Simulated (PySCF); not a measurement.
# [BH4]− (borohydride): CCSDTQ/STO-3G

What is the energy change on altering one bond length of [BH4]− (borohydride) at CCSDTQ/STO-3G? 

Program for the calculation: PySCF 2.14.0.

10 further runs of the same task are left out: 1 that didn't finish, 9 set aside as unsound or not needed.

## 1. The system as given

[BH4]− has 5 atoms, charge -1, and is taken as a singlet. As SMILES, `[BH4-]`. The coordinates come from a GFN2-xTB relaxation.

Bond lengths: B1–H2 1.228 Å, B1–H3 1.229 Å, B1–H4 1.229 Å, B1–H5 1.229 Å. Angles: H2–B1–H3 109.5°, H2–B1–H4 109.5°, H2–B1–H5 109.5°, H3–B1–H4 109.5°, H3–B1–H5 109.4°, H4–B1–H5 109.5°.

## 2. A single-point energy at CCSDTQ/STO-3G

Contents of run.py:

```python
from pyscf import gto, scf, cc

mol = gto.M(
    atom=[
    ('B', (0.000100, 0.000170, -0.000110)),
    ('H', (0.683660, 0.997010, 0.217690)),
    ('H', (0.726340, -0.988490, -0.067070)),
    ('H', (-0.600410, 0.139700, -1.063360)),
    ('H', (-0.809690, -0.148380, 0.912850)),
],
    charge=-1,
    spin=0,
    verbose=4,
    max_memory=1860,
    basis='sto-3g',
)

mf = scf.RHF(mol)
mf.conv_tol = 1e-10
mf.kernel()
if not mf.converged:
    mf = mf.newton().run(mf.mo_coeff, mf.mo_occ)

mycc = cc.CCSDTQ(mf, frozen=1)
mycc.kernel()
etot = mycc.e_tot
print(f'total energy: {etot:.8f} hartree')
```

Launch:

```bash
$ OMP_NUM_THREADS=1 python run.py
```

The log of the run:

```text
PySCF version 2.14.0

[INPUT] num. atoms = 5
[INPUT] num. electrons = 10
[INPUT] charge = -1
[INPUT] spin (= nelec alpha-beta = 2S) = 0
[INPUT] symmetry False subgroup None
[INPUT] Mole.unit = angstrom
[INPUT] Symbol           X                Y                Z      unit          X                Y                Z       unit  Magmom
[INPUT]  1 B      0.000100000000   0.000170000000  -0.000110000000 AA    0.000188972612   0.000321253441  -0.000207869874 Bohr   0.0
[INPUT]  2 H      0.683660000000   0.997010000000   0.217690000000 AA    1.291930162320   1.884075843453   0.411374480057 Bohr   0.0
[INPUT]  3 H      0.726340000000  -0.988490000000  -0.067070000000 AA    1.372583673317  -1.867975376871  -0.126743931175 Bohr   0.0
[INPUT]  4 H     -0.600410000000   0.139700000000  -1.063360000000 AA   -1.134610462450   0.263994739602  -2.009459171818 Bohr   0.0
[INPUT]  5 H     -0.809690000000  -0.148380000000   0.912850000000 AA   -1.530092345799  -0.280397562363   1.725036492809 Bohr   0.0

nuclear repulsion = 10.1953363612639
number of shells = 7
number of NR pGTOs = 27
number of NR cGTOs = 9
basis = sto-3g
ecp = {}

******** <class 'pyscf.scf.hf.RHF'> ********
method = RHF
initial guess = minao
damping factor = 0
level_shift factor = 0
DIIS = <class 'pyscf.scf.diis.CDIIS'>
diis_start_cycle = 1
diis_space = 8
diis_damp = 0
SCF conv_tol = 1e-10
SCF conv_tol_grad = None
SCF max_cycles = 50
direct_scf = True
direct_scf_tol = 1e-13
Set gradient conv threshold to 1e-05
Initial guess from minao.
init E= -26.2698073804599
  HOMO = -0.307287940136614  LUMO = 0.60918656342687  gap/eV = 24.93854
cycle= 1 E= -26.5319749623048  delta_E= -0.262  |g|= 0.204  |ddm|= 1.99
  HOMO = -0.0628198068717367  LUMO = 1.07581078699511  gap/eV = 30.98372
cycle= 2 E= -26.5469577865439  delta_E= -0.015  |g|= 0.0338  |ddm|= 0.313
  HOMO = -0.0825999919109769  LUMO = 1.0477059332834  gap/eV = 30.75719
cycle= 3 E= -26.5474916086635  delta_E= -0.000534  |g|= 0.00732  |ddm|= 0.056
  HOMO = -0.0805615680588061  LUMO = 1.0511259794028  gap/eV = 30.79479
cycle= 4 E= -26.5475143474903  delta_E= -2.27e-05  |g|= 0.000144  |ddm|= 0.0138
  HOMO = -0.0805043100153328  LUMO = 1.05118057221064  gap/eV = 30.79471
cycle= 5 E= -26.5475143503676  delta_E= -2.88e-09  |g|= 1.23e-06  |ddm|= 0.000141
  HOMO = -0.080505361805638  LUMO = 1.0511809930329  gap/eV = 30.79475
cycle= 6 E= -26.5475143503682  delta_E= -6.68e-13  |g|= 1.18e-07  |ddm|= 2.27e-06
  HOMO = -0.0805052718130779  LUMO = 1.05118097122949  gap/eV = 30.79475
Extra cycle  E= -26.5475143503682  delta_E= 2.13e-14  |g|= 2.38e-08  |ddm|= 1.98e-07
converged SCF energy = -26.5475143503682

******** <class 'pyscf.cc.rccsdtq.RCCSDTQ'> ********
RCCSDTQ nocc = 4, nmo = 8
Allocating only the i<=j<=k<=l part of the T4 amplitude in memory
frozen orbitals 1
max_cycle = 50
conv_tol = 1e-07
conv_tol_normt = 1e-06
diis with the T4 amplitude
diis_space = 6
diis_start_cycle = 0
diis_start_energy_diff = 1e+09
einsum_backend: numpy
_make_eris_incore_RCCSDTQ
blksize  4

WARN: A large `blksize` is being used, which may cause large memory consumption
      for storing contraction intermediates. If memory is sufficient, consider using
      `pyscf.cc.rccsdtq_highm.RCCSDTQ` instead.

Approximate memory usage estimate
    T4 memory                70.0 KB
    R4 memory                70.0 KB
    Symmetrized T4 memory    80.0 KB
    ERIs memory              32.0 KB
    T1-ERIs memory           32.0 KB
    Intermediates memory     64.0 KB
Init t2, MP2 energy = -26.594488407304  E_corr(MP2) -0.046974056935
Init E_corr(RCCSDTQ) = -0.0469740569354176
cycle =  1  E_corr(RCCSDTQ) = -0.060691377954  dE = -1.371732101885e-02  norm(d tamps) = 4.45053600e-02
cycle =  2  E_corr(RCCSDTQ) = -0.065438013544  dE = -4.746635589677e-03  norm(d tamps) = 1.64961584e-02
cycle =  3  E_corr(RCCSDTQ) = -0.068224519649  dE = -2.786506104851e-03  norm(d tamps) = 6.46079835e-03
cycle =  4  E_corr(RCCSDTQ) = -0.068265959835  dE = -4.144018655540e-05  norm(d tamps) = 7.17662792e-04
cycle =  5  E_corr(RCCSDTQ) = -0.068265485477  dE =  4.743586166506e-07  norm(d tamps) = 8.13255199e-05
cycle =  6  E_corr(RCCSDTQ) = -0.068265561818  dE = -7.634122677069e-08  norm(d tamps) = 1.07513200e-05
cycle =  7  E_corr(RCCSDTQ) = -0.068265572527  dE = -1.070934659009e-08  norm(d tamps) = 2.53731342e-06
cycle =  8  E_corr(RCCSDTQ) = -0.068265568692  dE =  3.835075923497e-09  norm(d tamps) = 3.70222614e-07
RCCSDTQ converged
E(RCCSDTQ) = -26.61577991906043   E_corr = -0.06826556869222815
E_corr(same-spin) = -0.000718160470170132
E_corr(oppo-spin) = -0.067547408222058
total energy: -26.61577992 hartree
```

Run time: 1.3 s. Hardware: 1 thread of Arm Neoverse V1, shared host; peak memory 0.11 GiB.

## 3. The distorted shape at the same level

Contents of job.py:

```python
from pyscf import gto, cc

system = gto.Mole()
system.atom = '''
B     -0.546753    -0.797309    -0.174352
H      0.683660     0.997010     0.217690
H      0.179487    -1.785969    -0.241312
H     -1.147263    -0.657779    -1.237602
H     -1.356543    -0.945859     0.738608
'''
system.max_memory = 1860
system.charge = -1
system.spin = 0
system.basis = 'sto-3g'
system.verbose = 3
system.build()

calc0 = system.RHF()
calc0.conv_tol = 1e-10
calc0.kernel()
if not calc0.converged:
    calc0 = calc0.newton().run(calc0.mo_coeff, calc0.mo_occ)

mycc = cc.CCSDTQ(calc0, frozen=1)
mycc.kernel()
e_tot = mycc.e_tot
print('E = %.10f Eh' % e_tot)
```

Launch:

```bash
$ OMP_NUM_THREADS=1 python job.py
```

The log of the run:

```text
converged SCF energy = -26.3611284210237
_make_eris_incore_RCCSDTQ

WARN: A large `blksize` is being used, which may cause large memory consumption
      for storing contraction intermediates. If memory is sufficient, consider using
      `pyscf.cc.rccsdtq_highm.RCCSDTQ` instead.

RCCSDTQ converged
E(RCCSDTQ) = -26.46733969013563   E_corr = -0.1062112691118963
E_corr(same-spin) = -0.00134832770919588
E_corr(oppo-spin) = -0.1048629414027
E = -26.4673396901 Eh
```

It took 1.7 s on 1 thread of Arm Neoverse V1, shared host; peak memory 0.12 GiB.

## 4. Summary of results

At CCSDTQ/STO-3G, 1 core orbital frozen:

| quantity | value |
| --- | --- |
| first shape: total energy | -26.61578 Eh |
| first shape: HOMO energy (Hartree–Fock orbitals) | -2.19 eV |
| first shape: LUMO energy (Hartree–Fock orbitals) | 28.60 eV |
| first shape: HOMO–LUMO gap (to an unbound level, set by the basis) | 30.79 eV |
| first shape: correlation energy (1 core orbital frozen) | -68.3 mEh |
| first shape: T1 diagnostic | 0.004 |
| distorted shape: total energy | -26.46734 Eh |
| distorted shape: HOMO energy (Hartree–Fock orbitals) | 1.91 eV |
| distorted shape: LUMO energy (Hartree–Fock orbitals) | 15.57 eV |
| distorted shape: HOMO–LUMO gap (to an unbound level, set by the basis) | 13.67 eV |
| distorted shape: correlation energy (1 core orbital frozen) | -106.2 mEh |
| distorted shape: T1 diagnostic | 0.042 |
| energy change with the B1–H2 bond stretched from 1.228 to 2.211 Å | 4.039 eV |

**Reading.** With the B1–H2 bond stretched from 1.228 to 2.211 Å the energy rises by 4.04 eV (390 kJ/mol). The first shape isn't relaxed at this level, so the change isn't measured from a minimum. The minimal basis adds a large error of its own. Mulliken charges (distorted shape) of the mean-field density run from -0.49 on H2 to +0.03 on B1; they depend strongly on the basis. The HOMO (distorted shape) lies at positive energy, 1.91 eV: the electron is unbound at this level or held by a compact basis; values depend on the basis.
